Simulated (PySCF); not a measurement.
Relativity neglected, averaged over atoms made equivalent by symmetry, fast rotation or ring inversion, a single conformation, isolated molecule. PBE0-D3(BJ)/def2-SVP structure; shieldings: GIAO PBE0/pcSseg-1; PySCF 2.14.0 with density-fitted response routines.

Chemical shifts δ = σref − σ; TMS for ¹H (σref 31.27) and ¹³C (σref 184.41), all at this level. Shifts are as computed. Against solution values, carbons near 30 ppm lie about +2 ppm off and those near 130 ppm about +5 ppm (rms about the fit 1.9 ppm; single classes can miss by 10 ppm). Of 1328 compounds with measured shifts, 309 miss one by over three times the rms of a fit or turn the order of signals round; such compounds aren't used in these exercises. Signals without a measured value on file couldn't be tested in this way; 1H shifts scatter by 0.2 ppm about their fit, and single ones miss by 0.5 ppm. OH and NH positions are gas-phase values without hydrogen bonding to other molecules.

Problem. Order these molecules by the shift of their most deshielded carbon, lowest δ first.
A. c1ccc2cc3ccccc3cc2c1
B. c1ccc2c(c1)oc1ccccc12
C. N#CN

Solution. C (117.2 ppm, nitrile carbon), A (134.8 ppm, ring-fusion aromatic carbon), B (160.3 ppm, ring-fusion aromatic carbon).

Problem. How many ¹³C and ¹H signals does each give (equivalence by symmetry and fast rotation, but not about amide C–N or C=N bonds)? `N#CN`, `C(#Cc1ccccc1)c1ccccc1`, `c1ccc2c(c1)oc1ccccc12`, `c1ccc2cc3ccccc3cc2c1`

Solution. N#CN: 1 C, 1 H; C(#Cc1ccccc1)c1ccccc1: 5 C, 3 H; c1ccc2c(c1)oc1ccccc12: 6 C, 4 H; c1ccc2cc3ccccc3cc2c1: 4 C, 3 H.

Cost: 4 timed runs behind this (PBE0/pcSseg-1 NMR shielding; inputs of 5 to 24 atoms) needed 3.7 to 79 s of wall time each, on 1 to 2 threads of various AMD EPYC, Arm Neoverse and Intel Xeon processors. The hosts were shared with other jobs, which can slow a run.
